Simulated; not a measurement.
# C6H14 (2-methylpentane): PBE0/6-31G(d) (spherical functions)

Aim: the energy change on altering one bond length of C6H14 (2-methylpentane) at PBE0/6-31G* (spherical functions), from 2 runs. 

Program for the calculation: unnamed code.

21 further runs of the same task are left out: 1 that didn't finish, 20 set aside as unsound or not needed. Runs told in other sessions of the task aren't counted.

## Step 1: Starting point

C6H14 has 20 atoms, charge 0, and is taken as a singlet. As SMILES, `CCCC(C)C`. The coordinates come from a PBE0-D4/def2-TZVP relaxation. This is a higher conformer, about 9 kJ/mol above the lowest found by a separate search.

Some bond lengths: C1–C2 1.521 Å, C2–C3 1.531 Å, C3–C4 1.528 Å, C4–C5 1.522 Å, C4–C6 1.522 Å, C1–H7 1.092 Å, C1–H8 1.094 Å, C1–H9 1.093 Å, C2–H10 1.094 Å, C2–H11 1.096 Å, C3–H12 1.095 Å, C3–H13 1.098 Å, C4–H14 1.099 Å, C5–H15 1.095 Å, C5–H16 1.093 Å, C5–H17 1.093 Å. Some angles: C1–C2–C3 114.4°, C2–C3–C4 115.7°, C3–C4–C5 110.2°, C3–C4–C6 113.3°, C5–C4–C6 110.5°, C1–C2–H10 108.2°, C1–C2–H11 109.8°, C3–C2–H10 109.2°, C3–C2–H11 109.3°, C2–C1–H7 112.1°.

## Step 2: A single-point energy at PBE0/6-31G(d) (spherical functions)

The input, molecule.yaml:

```yaml
crystal:
  periodic: [false, false, false]
  atoms:
    - symbol: C
      position_ang: [-1.696800, -1.456100, -0.954730]
    - symbol: C
      position_ang: [-0.689570, -1.552730, 0.181460]
    - symbol: C
      position_ang: [0.588700, -0.737660, -0.033840]
    - symbol: C
      position_ang: [0.610940, 0.644610, 0.617280]
    - symbol: C
      position_ang: [1.958380, 1.313080, 0.386900]
    - symbol: C
      position_ang: [-0.519230, 1.548750, 0.147190]
    - symbol: H
      position_ang: [-2.015510, -0.427570, -1.134520]
    - symbol: H
      position_ang: [-1.262970, -1.830190, -1.886390]
    - symbol: H
      position_ang: [-2.590600, -2.049150, -0.745200]
    - symbol: H
      position_ang: [-0.425290, -2.606150, 0.315750]
    - symbol: H
      position_ang: [-1.160220, -1.245450, 1.122930]
    - symbol: H
      position_ang: [1.445260, -1.296880, 0.357230]
    - symbol: H
      position_ang: [0.772870, -0.626050, -1.110770]
    - symbol: H
      position_ang: [0.489040, 0.494250, 1.698970]
    - symbol: H
      position_ang: [2.123510, 1.491130, -0.680710]
    - symbol: H
      position_ang: [2.780530, 0.690820, 0.750200]
    - symbol: H
      position_ang: [2.016280, 2.278690, 0.895900]
    - symbol: H
      position_ang: [-1.500980, 1.136140, 0.388040]
    - symbol: H
      position_ang: [-0.473450, 1.698730, -0.936440]
    - symbol: H
      position_ang: [-0.450880, 2.531730, 0.620750]
basis:
  gaussian: {orbitals: 6-31G_st_-spherical.json}
hamiltonian: {xc: {name: PBE0}}
accuracy: high
output: {orbitals: {seedname: orbitals}}
```

The basis set 6-31G* is read from a file made from the Basis Set Exchange's data (not shown).

Started as:

```bash
$ dft run molecule.yaml --threads 1 --pin off --max-ram 3480MiB --events-out events.jsonl --progress --plain --runs-dir runs
```

Output:

```text
Warning: RAYON_NUM_THREADS=1 ignored (pool sized by the plan → 1); use --threads N
Functional definition: PBE0
  name "PBE0"
  parameter a = 0.25
  parameter kappa = 0.804
  parameter beta = 0.06672455060314922
  exchange = (1 - a)*pbe_x(kappa = kappa, mu = beta*pi^2/3) + a*exact_x
  correlation = pbe_c(beta = beta)
2985 factors; integrals over basis functions are off by at most 1.0e-8 eV
mean field evaluation 1: about -6433.3527 eV, gradient 6.1e1 eV
mean field evaluation 2: about -6431.3638 eV, gradient 6.6e1 eV
mean field evaluation 4: about -6442.4337 eV, gradient 1.7e0 eV
mean field evaluation 8: about -6442.9211 eV, gradient 1.5e-1 eV
mean field evaluation 16: about -6442.9212 eV, gradient 5.0e-5 eV
mean field -6442.92117523 eV, -236.7729860208 hartree, gradient 4.4e-8 eV, S^2 0.000000; 0 other end points of the search recorded, 0 dependent functions left out
reference -6442.92117739 eV, -236.7729861003 hartree; 25, 25 occupied and 87, 87 virtual orbitals, 2985 factors
Total energy: -6442.92117739 eV, -236.7729861003 hartree
```

Run time: 18 s. Hardware: 1 thread of Arm Neoverse V2, shared host; peak memory 0.51 GiB.

## Step 3: The distorted shape at the same level

The input, job.yaml:

```yaml
basis:
  gaussian:
    orbitals: 6-31G_st_-spherical.json
crystal:
  periodic: [false, false, false]
  atoms:
    - {symbol: C, position_ang: [-1.761861, -1.399999, -0.815011]}
    - {symbol: C, position_ang: [-0.754631, -1.496629, 0.321179]}
    - {symbol: C, position_ang: [0.523639, -0.681559, 0.105879]}
    - {symbol: C, position_ang: [0.545879, 0.700711, 0.756999]}
    - {symbol: C, position_ang: [1.893319, 1.369181, 0.526619]}
    - {symbol: C, position_ang: [-0.584291, 1.604851, 0.286909]}
    - {symbol: H, position_ang: [-2.080571, -0.371469, -0.994801]}
    - {symbol: H, position_ang: [-1.262970, -1.830190, -1.886390]}
    - {symbol: H, position_ang: [-2.655661, -1.993049, -0.605481]}
    - {symbol: H, position_ang: [-0.490351, -2.550049, 0.455469]}
    - {symbol: H, position_ang: [-1.225281, -1.189349, 1.262649]}
    - {symbol: H, position_ang: [1.380199, -1.240779, 0.496949]}
    - {symbol: H, position_ang: [0.707809, -0.569949, -0.971051]}
    - {symbol: H, position_ang: [0.423979, 0.550351, 1.838689]}
    - {symbol: H, position_ang: [2.058449, 1.547231, -0.540991]}
    - {symbol: H, position_ang: [2.715469, 0.746921, 0.889919]}
    - {symbol: H, position_ang: [1.951219, 2.334791, 1.035619]}
    - {symbol: H, position_ang: [-1.566041, 1.192241, 0.527759]}
    - {symbol: H, position_ang: [-0.538511, 1.754831, -0.796721]}
    - {symbol: H, position_ang: [-0.515941, 2.587831, 0.760469]}
hamiltonian:
  xc: pbe0
accuracy: high
output: {orbitals: {seedname: orbitals}}
```

The basis set 6-31G* is read from a file made from the Basis Set Exchange's data (not shown).

Started as:

```bash
$ dft run job.yaml --threads 1 --pin off --max-ram 3480MiB --events-out events.jsonl --progress --plain --runs-dir runs
```

Output (excerpt; [...] marks lines left out):

```text
Warning: RAYON_NUM_THREADS=1 ignored (pool sized by the plan → 1); use --threads N
[... 7 set-up lines as earlier in the session ...]
2988 factors; integrals over basis functions are off by at most 6.9e-9 eV
mean field evaluation 1: about -6433.1309 eV, gradient 6.0e1 eV
mean field evaluation 2: about -6430.7933 eV, gradient 6.7e1 eV
mean field evaluation 4: about -6442.1215 eV, gradient 1.7e0 eV
mean field evaluation 8: about -6442.6011 eV, gradient 1.5e-1 eV
mean field evaluation 16: about -6442.6012 eV, gradient 4.5e-5 eV
mean field -6442.60123478 eV, -236.7612284262 hartree, gradient 4.2e-8 eV, S^2 0.000000; 0 other end points of the search recorded, 0 dependent functions left out
reference -6442.60123697 eV, -236.7612285068 hartree; 25, 25 occupied and 87, 87 virtual orbitals, 2988 factors
Total energy: -6442.60123697 eV, -236.7612285068 hartree
```

Wall time 18 s (1 thread of Arm Neoverse V2, shared host); peak memory 0.51 GiB.

## Step 4: Summary of results

Level: PBE0/6-31G* (spherical functions).

| quantity | value |
| --- | --- |
| first shape: total energy | -236.77299 Eh |
| first shape: HOMO energy | -8.42 eV |
| first shape: LUMO energy | 2.67 eV |
| first shape: HOMO–LUMO gap | 11.10 eV |
| distorted shape: total energy | -236.76123 Eh |
| distorted shape: HOMO energy | -8.43 eV |
| distorted shape: LUMO energy | 2.61 eV |
| distorted shape: HOMO–LUMO gap | 11.04 eV |
| energy change with the C1–H8 bond stretched from 1.094 to 1.258 Å | 0.320 eV |

With the C1–H8 bond stretched from 1.094 to 1.258 Å the energy rises by 0.32 eV (7.4 kcal/mol). The first shape isn't relaxed at this level, so the change isn't measured from a minimum.
